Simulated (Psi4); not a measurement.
# SiH3F (SMILES F[SiH3]): DSD-PBEP86/def2-TZVPP (density fitting for correlation), part 2 of 2

Psi4 1.11. Earlier steps stand in the parts before.

### 3 The triplet at the same level

run.py

```python
import psi4

psi4.set_memory(1600000000)
psi4.set_num_threads(1)
psi4.set_output_file('output.dat', False)

mol = psi4.geometry("""
0 3
F
Si 1 1.59994
H 2 1.481757 1 108.32834
H 2 1.48166 3 110.58575 1 118.57536
H 2 1.481652 4 110.58883 3 -122.84593
symmetry c1
""")

psi4.set_options({
    'reference': 'uks',
    'puream': True,
    'e_convergence': 1e-09,
    'd_convergence': 1e-08,
    'scf_type': 'pk',
    'dft_radial_points': 99,
    'dft_spherical_points': 590,
    'num_frozen_docc': 6,
    'maxiter': 100,
})

e = psi4.energy("dsd-pbep86/def2-TZVPP")
print('E =', round(e, 9))
```

Run with:

```bash
$ python run.py
```

output.dat:

```text
Psi4 1.11 release

   => Loading Basis Set <=

    Name: DEF2-TZVPP
    Role: ORBITAL
    Keyword: BASIS

         ---------------------------------------------------------
                                   SCF
                              UKS Reference
                        1 Threads,   1525 MiB Core
         ---------------------------------------------------------

  ==> Geometry <==

    Molecular point group: c1
    Full point group: C1

    Geometry (in Angstrom), charge = 0, multiplicity = 3:

       Center              X                  Y                   Z               Mass
    ------------   -----------------  -----------------  -----------------  -----------------
         F            0.000001639913     0.000003078349    -1.020177169342    18.998403162730
         SI           0.000001639913     0.000003078349     0.579762830658    27.976926534650
         H            0.000001639913    -1.406584466948     1.045719142413     1.007825032230
         H           -1.218091463631     0.703168043285     1.045729115688     1.007825032230
         H            1.218013386391     0.703272939979     1.045758041222     1.007825032230

  Running in c1 symmetry.

  Rotational constants: A =      2.81841  B =      0.47522  C =      0.47522 [cm^-1]
  Rotational constants: A =  84493.71460  B =  14246.69973  C =  14246.59579 [MHz]
  Nuclear repulsion =   63.042811053705492

  Charge       = 0
  Multiplicity = 3
  Electrons    = 26
  Nalpha       = 14
  Nbeta        = 12

  ==> Algorithm <==

  SCF Algorithm Type is PK.
  DIIS enabled.
  MOM disabled.
  Fractional occupation disabled.
  Guess Type is SAD.
  Energy threshold   = 1.00e-09
  Density threshold  = 1.00e-08
  Integral threshold = 1.00e-12

  ==> Primary Basis <==

  Basis Set: DEF2-TZVPP
    Blend: DEF2-TZVPP
    Number of shells: 43
    Number of basis functions: 115
    Number of Cartesian functions: 129
    Spherical Harmonics?: true
    Max angular momentum: 3

  ==> DFT Potential <==

   => LibXC <=

    Version 7.1.2

   => Composite Functional: DSD-PBEP86 <=

    DSD-PBEP86 SCS Double Hybrid XC Functional (not dispersion corrected)

    Deriv               =              1
    GGA                 =           TRUE
    Meta                =          FALSE

    Exchange Hybrid     =           TRUE
    MP2 Hybrid          =           TRUE

   => Exchange Functionals <=

    0.2800     XC_GGA_X_PBE

   => Exact (HF) Exchange <=

    0.7200               HF

   => Correlation Functionals <=

    0.4400     XC_GGA_C_P86

   => MP2 Correlation <=

    MP2 SCS Hybrid      =           TRUE
    MP2 OS Alpha        =       0.510000
    MP2 SS Alpha        =       0.360000

   => LibXC Density Thresholds  <==

    XC_GGA_C_P86:  1.00E-15
    XC_GGA_X_PBE:  1.00E-15

   => Molecular Quadrature <=

    Radial Scheme          =       TREUTLER
    Pruning Scheme         =           NONE
    Nuclear Scheme         =       TREUTLER

    Blocking Scheme        =         OCTREE
    BS radius alpha        =              1
    Pruning alpha          =              1
    Radial Points          =             99
    Spherical Points       =            590
    Total Points           =         280840
    Total Blocks           =           2102
    Max Points             =            256
    Max Functions          =            115
    Weights Tolerance      =       1.00E-15

  ==> Integral Setup <==

  Using in-core PK algorithm.
   Calculation information:
      Number of atoms:                   5
      Number of AO shells:              43
      Number of primitives:             71
      Number of atomic orbitals:       129
      Number of basis functions:       115

      Integral cutoff                 1.00e-12
      Number of threads:                 1

  Performing in-core PK
  Using 44495570 doubles for integral storage.
  We computed 433037 shell quartets total.
  Whereas there are 447931 unique shell quartets.

  ==> DiskJK: Disk-Based J/K Matrices <==

    J tasked:                  Yes
    K tasked:                  Yes
    wK tasked:                  No
    Memory [MiB]:             1029
    Schwarz Cutoff:          1E-12

  Cached 14.3% of DFT collocation blocks in 0.106 [GiB].

  Minimum eigenvalue in the overlap matrix is 4.3567943730E-03.
  Reciprocal condition number of the overlap matrix is 8.7405267404E-04.
    Using symmetric orthogonalization.

  ==> Pre-Iterations <==

  SCF Guess: Superposition of Atomic Densities via on-the-fly atomic UHF (no occupation information).

   -------------------------
    Irrep   Nso     Nmo
   -------------------------
     A        115     115
   -------------------------
    Total     115     115
   -------------------------

  ==> Iterations <==

                        Total Energy        Delta E     RMS |[F,P]|

   @UKS iter SAD:  -390.03327407039444   -3.90033e+02   0.00000e+00
   @UKS iter   1:  -390.27179005695706   -2.38516e-01   3.30103e-03 DIIS/ADIIS
   @UKS iter   2:  -390.28574747122207   -1.39574e-02   3.37806e-03 DIIS/ADIIS
   @UKS iter   3:  -390.33232985841624   -4.65824e-02   4.54384e-04 DIIS/ADIIS
   @UKS iter   4:  -390.33476315009796   -2.43329e-03   1.74546e-04 DIIS/ADIIS
   @UKS iter   5:  -390.33596122815220   -1.19808e-03   9.37662e-05 DIIS
   @UKS iter   6:  -390.33651177737272   -5.50549e-04   4.89382e-05 DIIS
   @UKS iter   7:  -390.33669509753912   -1.83320e-04   2.45363e-05 DIIS
   @UKS iter   8:  -390.33675570824863   -6.06107e-05   1.60022e-05 DIIS
   @UKS iter   9:  -390.33677948767559   -2.37794e-05   1.26208e-05 DIIS
   @UKS iter  10:  -390.33680070213023   -2.12145e-05   1.17426e-05 DIIS
   @UKS iter  11:  -390.33682745525584   -2.67531e-05   1.05934e-05 DIIS
   @UKS iter  12:  -390.33686574743933   -3.82922e-05   9.44047e-06 DIIS
   @UKS iter  13:  -390.33692449168007   -5.87442e-05   7.37559e-06 DIIS
   @UKS iter  14:  -390.33695862552582   -3.41338e-05   5.23161e-06 DIIS
   @UKS iter  15:  -390.33697416665359   -1.55411e-05   2.90544e-06 DIIS
   @UKS iter  16:  -390.33697767578275   -3.50913e-06   4.94984e-06 DIIS
   @UKS iter  17:  -390.33697781948086   -1.43698e-07   2.54072e-06 DIIS
   @UKS iter  18:  -390.33697820745692   -3.87976e-07   3.54361e-06 DIIS
   @UKS iter  19:  -390.33697851598220   -3.08525e-07   1.41658e-06 DIIS
   @UKS iter  20:  -390.33697860398655   -8.80044e-08   3.56575e-07 DIIS
   @UKS iter  21:  -390.33697861036194   -6.37539e-09   9.59830e-08 DIIS
   @UKS iter  22:  -390.33697861133334   -9.71397e-10   9.43317e-08 DIIS
   @UKS iter  23:  -390.33697861148431   -1.50976e-10   1.89501e-08 DIIS
   @UKS iter  24:  -390.33697861151217   -2.78533e-11   5.50947e-09 DIIS
  Energy and wave function converged.

  ==> Post-Iterations <==

   Electrons on quadrature grid:
      Nalpha   =   14.0000000230 ; deviation = 2.300e-08
      Nbeta    =   11.9999999195 ; deviation = -8.046e-08
      Ntotal   =   25.9999999425 ; deviation = -5.746e-08

   @Spin Contamination Metric:   9.613282373E-03
   @S^2 Expected:                2.000000000E+00
   @S^2 Observed:                2.009613282E+00
   @S   Expected:                1.000000000E+00
   @S   Observed:                1.000000000E+00

    Orbital Energies [Eh]
    ---------------------

    Alpha Occupied:

       1A    -67.910606     2A    -25.737331     3A     -5.895064
       4A     -4.092194     5A     -4.087023     6A     -4.083345
       7A     -1.470025     8A     -0.776358     9A     -0.655693
      10A     -0.614412    11A     -0.607335    12A     -0.541137
      13A     -0.469554    14A     -0.148409

    Alpha Virtual:

      15A      0.085605    16A      0.085897    17A      0.107373
      18A      0.188743    19A      0.214943    20A      0.222633
      21A      0.260953    22A      0.283022    23A      0.291940
      24A      0.338069    25A      0.348888    26A      0.436214
      27A      0.514783    28A      0.591358    29A      0.616057
      30A      0.697914    31A      0.711129    32A      0.740687
      33A      0.756603    34A      0.813775    35A      0.836660
      36A      0.908547    37A      0.958659    38A      0.967166
      39A      1.028075    40A      1.034133    41A      1.046237
      42A      1.086468    43A      1.134078    44A      1.147772
      45A      1.315305    46A      1.317519    47A      1.327337
      48A      1.398875    49A      1.419795    50A      1.445706
      51A      1.456095    52A      1.486362    53A      1.503472
      54A      1.537108    55A      1.691909    56A      1.731586
      57A      1.741655    58A      2.259815    59A      2.264465
      60A      2.568431    61A      2.590625    62A      2.680936
      63A      2.784976    64A      2.835903    65A      2.883439
      66A      3.227680    67A      3.259054    68A      3.322310
      69A      3.415187    70A      3.422411    71A      3.464341
      72A      3.520596    73A      3.539528    74A      3.603316
      75A      3.616762    76A      3.667088    77A      3.739437
      78A      3.756137    79A      3.769351    80A      3.810314
      81A      3.882142    82A      3.953884    83A      3.958282
      84A      4.001114    85A      4.043240    86A      4.099263
      87A      4.133660    88A      4.195444    89A      4.221896
      90A      4.251389    91A      4.523610    92A      4.663144
      93A      4.711428    94A      4.834049    95A      4.842600
      96A      5.453616    97A      5.455902    98A      5.611943
      99A      6.707672   100A      7.014488   101A      7.051050
     102A      7.190857   103A      7.191098   104A      7.221683
     105A      7.221709   106A      7.286696   107A      7.292639
     108A      7.617234   109A      8.710352   110A      8.710392
     111A      8.989263   112A      8.996435   113A      9.289115
     114A     12.466495   115A     58.070337

    Beta Occupied:

       1A    -67.907887     2A    -25.730703     3A     -5.891973
       4A     -4.082619     5A     -4.081968     6A     -4.078341
       7A     -1.451374     8A     -0.698587     9A     -0.599666
      10A     -0.575744    11A     -0.556751    12A     -0.432826

    Beta Virtual:

      13A     -0.214063    14A      0.076714    15A      0.108646
      16A      0.121989    17A      0.128103    18A      0.220567
      19A      0.221362    20A      0.285792    21A      0.314126
      22A      0.314421    23A      0.333401    24A      0.366800
      25A      0.371251    26A      0.469498    27A      0.532998
      28A      0.636164    29A      0.640037    30A      0.735228
      31A      0.738720    32A      0.763033    33A      0.764929
      34A      0.851110    35A      0.859858    36A      0.953511
      37A      0.978172    38A      0.978649    39A      1.046969
      40A      1.048464    41A      1.082511    42A      1.094426
      43A      1.157049    44A      1.165688    45A      1.333281
      46A      1.342146    47A      1.349084    48A      1.428275
      49A      1.435588    50A      1.475603    51A      1.478445
      52A      1.498764    53A      1.520520    54A      1.556033
      55A      1.723176    56A      1.743977    57A      1.766253
      58A      2.269752    59A      2.272088    60A      2.589506
      61A      2.596696    62A      2.747724    63A      2.796931
      64A      2.864736    65A      2.899091    66A      3.271000
      67A      3.310864    68A      3.348142    69A      3.443361
      70A      3.467561    71A      3.478054    72A      3.553766
      73A      3.561849    74A      3.621538    75A      3.642371
      76A      3.700769    77A      3.776226    78A      3.795709
      79A      3.802637    80A      3.825769    81A      3.920810
      82A      3.967572    83A      3.974355    84A      4.055807
      85A      4.072729    86A      4.111227    87A      4.151026
      88A      4.219715    89A      4.236982    90A      4.259710
      91A      4.571703    92A      4.681744    93A      4.720582
      94A      4.843655    95A      4.849478    96A      5.459881
      97A      5.465227    98A      5.625636    99A      6.714208
     100A      7.030844   101A      7.055317   102A      7.195811
     103A      7.196056   104A      7.226548   105A      7.226568
     106A      7.293872   107A      7.296127   108A      7.624541
     109A      8.720339   110A      8.720391   111A      9.002082
     112A      9.002134   113A      9.297367   114A     12.472414
     115A     58.075334

    Final Occupation by Irrep:
              A
    DOCC [    12 ]
    SOCC [     2 ]
    NA   [    14 ]
    NB   [    12 ]

  @UKS Final Energy:  -390.33697861151217

   => Energetics <=

    Nuclear Repulsion Energy =             63.0428110537054920
    One-Electron Energy =                -667.0317630401275437
    Two-Electron Energy =                 222.8653462306793074
    DFT Exchange-Correlation Energy =      -9.2133728557694479
    Empirical Dispersion Energy =           0.0000000000000000
    VV10 Nonlocal Energy =                  0.0000000000000000
    Total Energy =                       -390.3369786115122224

  UHF NO Occupations:
  HONO-2 :   12  A 1.9965853
  HONO-1 :   13  A 1.0000000
  HONO-0 :   14  A 1.0000000
  LUNO+0 :   15  A 0.0034147
  LUNO+1 :   16  A 0.0010626
  LUNO+2 :   17  A 0.0002381
  LUNO+3 :   18  A 0.0000641

Computation Completed

Properties will be evaluated at   0.000000,   0.000000,   0.000000 [a0]

Properties computed using the SCF density matrix

 Multipole Moments:

 ------------------------------------------------------------------------------------
     Multipole            Electronic (a.u.)      Nuclear  (a.u.)        Total (a.u.)
 ------------------------------------------------------------------------------------

 L = 1.  Multiply by 2.5417464519 to convert [e a0] to [Debye]
 Dipole X            :         -0.0001932           -0.0000732           -0.0002664
 Dipole Y            :         -0.6082286           -0.0001373           -0.6083660
 Dipole Z            :         -3.4817624            3.9160632            0.4343008
 Magnitude           :                                                    0.7474801

 ------------------------------------------------------------------------------------

	total time  =         29 seconds =       0.48 minutes

   => Loading Basis Set <=

    Name: (DEF2-TZVPP AUX)
    Role: RIFIT
    Keyword: DF_BASIS_MP2

	 --------------------------------------------------------
	                          DF-MP2
	      2nd-Order Density-Fitted Moller-Plesset Theory
	              UMP2 Wavefunction,   1 Threads

	 --------------------------------------------------------

	 --------------------------------------------------------
	                 NBF =   115, NAUX =   289
	 --------------------------------------------------------
	   CLASS    FOCC     OCC    AOCC    AVIR     VIR    FVIR
	   ALPHA       6      14       8     101     101       0
	    BETA       6      12       6     103     103       0
	 --------------------------------------------------------

	-----------------------------------------------------------
	 ==================> DF-MP2 Energies <====================
	-----------------------------------------------------------
	 Reference Energy          =    -390.3369786115121656 [Eh]
	 Singles Energy            =      -0.0000000000000000 [Eh]
	 Same-Spin Energy          =      -0.1047376143262137 [Eh]
	 Opposite-Spin Energy      =      -0.3254075079012531 [Eh]
	 Correlation Energy        =      -0.4301451222274668 [Eh]
	 Total Energy              =    -390.7671237337396519 [Eh]
	-----------------------------------------------------------
	 ================> DF-SCS-MP2 Energies <==================
	-----------------------------------------------------------
	 SCS Same-Spin Scale       =       0.3600000000000000 [-]
	 SCS Opposite-Spin Scale   =       0.5100000000000000 [-]
	 SCS Same-Spin Energy      =      -0.0377055411574369 [Eh]
	 SCS Opposite-Spin Energy  =      -0.1659578290296391 [Eh]
	 SCS Correlation Energy    =      -0.4254015475902416 [Eh]
	 SCS Total Energy          =    -390.7623801591024062 [Eh]
	-----------------------------------------------------------

    DSD-PBEP86 Energy Summary
    -------------------------
    DFT Reference Energy                  =  -390.3369786115121656
    Scaled MP2 Correlation                =    -0.2036633701870760
    @Final double-hybrid DFT total energy =  -390.5406419816992525

	total time  =          0 seconds =       0.00 minutes
```

Standard output:

```text
E = -390.540641982
```

Run time: 30 s. Hardware: 1 thread of Intel Xeon 6975P-C (Granite Rapids), shared host; peak memory 0.68 GiB.

### 4 Summary of results

The summary covers parts 1 to 2.

At DSD-PBEP86/def2-TZVPP (density fitting for correlation), 6 core orbitals frozen:

| quantity | value |
| --- | --- |
| singlet: total energy | -390.83250 Eh |
| singlet: HOMO energy (SCF part's orbitals) | -12.11 eV |
| singlet: LUMO energy (SCF part's orbitals) | 1.72 eV |
| singlet: HOMO–LUMO gap (SCF part's orbitals) | 13.84 eV |
| triplet: total energy | -390.54064 Eh |
| triplet: HOMO energy (SCF part's orbitals) (highest over α and β) | -4.04 eV |
| triplet: ⟨S²⟩ | 2.010 |
| vertical energy of the triplet above the singlet | 7.942 eV |

What this shows: At this shape the triplet lies 7.94 eV (766 kJ/mol) above the singlet.
